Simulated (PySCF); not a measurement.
The scaffold ethyl-X carries different groups X. Gas-phase values, no solvent. One relaxed conformer stands for each flexible species; it need not be the lowest. Strings in code marks are SMILES.

B3LYP has the VWN-RPA correlation part, as in Gaussian. 

A: X = H (`CC`)
B: X = borono (`CCB(O)O`)
C: X = ethynyl (`C#CCC`)
D: X = amino (`CCN`)
E: X = isopropyl
F: X = formyl (`O=CCC` (C–C–C–O torsion 124°))

Problem. Order them by HOMO (lowest first) at the level B3LYP-D3(BJ)/def2-TZVP (PySCF).

Solution. A (-9.41 eV), E (-8.61 eV), B (-8.49 eV), C (-7.44 eV), F (-7.17 eV), D (-6.57 eV)
